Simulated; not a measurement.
Input:

Input:
```yaml
crystal:
  periodic: [false, false, false]
  atoms:
    - {symbol: C, position_ang: [0.05391172, 0.80080368, -0.10182354]}
    - {symbol: N, position_ang: [-0.07202677, -0.70518643, -0.08531619]}
    - {symbol: H, position_ang: [0.20860883, -1.14742715, 0.80112789]}
    - {symbol: H, position_ang: [-1.05121284, -0.94323814, -0.19400284]}
    - {symbol: H, position_ang: [-0.09433519, 1.20392142, 0.92877463]}
    - {symbol: H, position_ang: [1.11765621, 1.01822688, -0.32774514]}
basis:
  gaussian:
    orbitals: def2-TZVPD
hamiltonian:
  xc: {name: r2SCANh}
total_charge: -1
output: {forces: true}
```

Problem. Which total energy does the run end on?

Solution. -95.14433 Eh (r2SCANh/def2-TZVPD). The basis has 110 functions.
